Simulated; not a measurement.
A run for the program: R-PBE0/def2-TZVPPD on NH3 (SMILES N) with ghost functions, monomers drawn apart or pushed together. Files ending in .json are basis or fitting sets from the Basis Set Exchange.

Input:
```yaml
crystal:
  periodic: [false, false, false]
  atoms:
    - {symbol: N, position_ang: [-0.06812484, -0.19824362, 0.01565491]}
    - {symbol: H, position_ang: [-0.97935394, -0.30565649, -0.41507422]}
    - {symbol: H, position_ang: [0.38346057, 0.60051671, -0.41481351]}
    - {symbol: H, position_ang: [0.47875980, -1.02166890, -0.20822339]}
basis:
  gaussian:
    orbitals: def2-TZVPPD.json
    ghost_atoms:
      - {symbol: Se, position_ang: [-0.51987817, 0.40578346, 5.31869532]}
      - {symbol: H, position_ang: [0.80789199, 1.02548844, 5.43987658]}
      - {symbol: H, position_ang: [-0.36938227, 0.25314157, 3.84727045]}
hamiltonian:
  xc: {name: PBE0}
scf: {lower_state_search: off}
```

Output:

```
WARN dft: RAYON_NUM_THREADS=2 ignored (pool sized by the plan → 2); use --threads N
Functional definition: PBE0
these checks for a lower state are left out or cut short: stability, starts, cluster_reference, orbital_swaps, neighbouring_geometries, increment
integrals: 0.06 GiB planned
875 factors; their error is unknown
mean field: 0.56 GiB planned
mean field evaluation 1: about -1532.5390 eV, gradient 5.4e1 eV
mean field evaluation 2: about -1526.1716 eV, gradient 7.3e1 eV
mean field evaluation 4: about -1537.9130 eV, gradient 3.5e-1 eV
mean field evaluation 8: about -1537.9143 eV, gradient 8.4e-4 eV
mean field -1537.91434053 eV, -56.5173095787 hartree, gradient 4.9e-6 eV, S^2 0.000000; 0 other end points of the search recorded, 0 dependent functions left out
reference -1537.91436874 eV, -56.5173106153 hartree; 5, 5 occupied and 174, 174 virtual orbitals, 875 factors
Total energy: -1537.91436874 eV, -56.5173106153 hartree
Checks for a lower state left out: stability, starts, cluster_reference, orbital_swaps, neighbouring_geometries, increment
```

Self-consistency was reached.

Cost: roughly 1.9 core-seconds.
